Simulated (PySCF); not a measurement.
Isomers of C6H7N.

All values: CAM-B3LYP/def2-SVPD (PySCF) at GFN2-xTB geometries, gas phase, one conformer each. Core orbitals are frozen in the response; Δα² is half the sum of the squared differences of the principal polarisabilities.

Question: Rank by polarisability anisotropy Δα, lowest first.
A. `[N:1]#[C:2]/[CH:3]=[CH:4]\[CH:5]1[CH2:6][CH2:7]1` with C3–C4–C5–C6 -146°
B. `[CH2:1]=[CH:2][CH2:3]/[CH:4]=[CH:5]\[C:6]#[N:7]` with C1–C2–C3–C4 113°, C2–C3–C4–C5 116°
C. `Cc1ncccc1`
D. `Nc1ccccc1`
E. 4-methylpyridine (`Cc1ccncc1`)

Answer: E (5.85 Å³), C (6.13 Å³), A (6.55 Å³), D (6.99 Å³), B (7.77 Å³).

Question: Rank by mean static polarisability, lowest first.
A. `[CH2:1]=[CH:2][CH2:3]/[CH:4]=[CH:5]\[C:6]#[N:7]` with C1–C2–C3–C4 113°, C2–C3–C4–C5 116°
B. `[N:1]#[C:2]/[CH:3]=[CH:4]\[CH:5]1[CH2:6][CH2:7]1` with C3–C4–C5–C6 -146°
C. `Cc1cccnc1`

Answer: C (10.90 Å³), B (11.22 Å³), A (11.52 Å³).

All values together:

| SMILES | μ (D) | HOMO (eV) | LUMO (eV) | α (Å³) | Δα (Å³) |
| --- | --- | --- | --- | --- | --- |
| Cc1cccnc1 | 2.51 | -8.57 | 0.34 | 10.90 | 6.14 |
| Nc1ccccc1 | 1.60 | -7.12 | 1.00 | 11.43 | 6.99 |
| N#C/C=C\C1CC1 | 4.62 | -8.75 | -0.21 | 11.22 | 6.55 |
| C=CC/C=C\C#N | 4.15 | -9.18 | -0.45 | 11.52 | 7.77 |
| Cc1ccncc1 | 2.77 | -8.72 | 0.44 | 10.88 | 5.85 |
| Cc1ccccn1 | 1.98 | -8.56 | 0.42 | 10.94 | 6.13 |

Conformers: `[N:1]#[C:2]/[CH:3]=[CH:4]\[CH:5]1[CH2:6][CH2:7]1` with C3–C4–C5–C6 -146°; `[CH2:1]=[CH:2][CH2:3]/[CH:4]=[CH:5]\[C:6]#[N:7]` with C1–C2–C3–C4 113°, C2–C3–C4–C5 116°.

Run times: 6 timed runs behind this (TDDFT CAM-B3LYP/def2-SVPD; inputs of 14 atoms) took 25 to 64 s of wall time each (median 29 s), on one thread of Arm Neoverse N1 (where recorded). Some hosts were shared with other jobs.
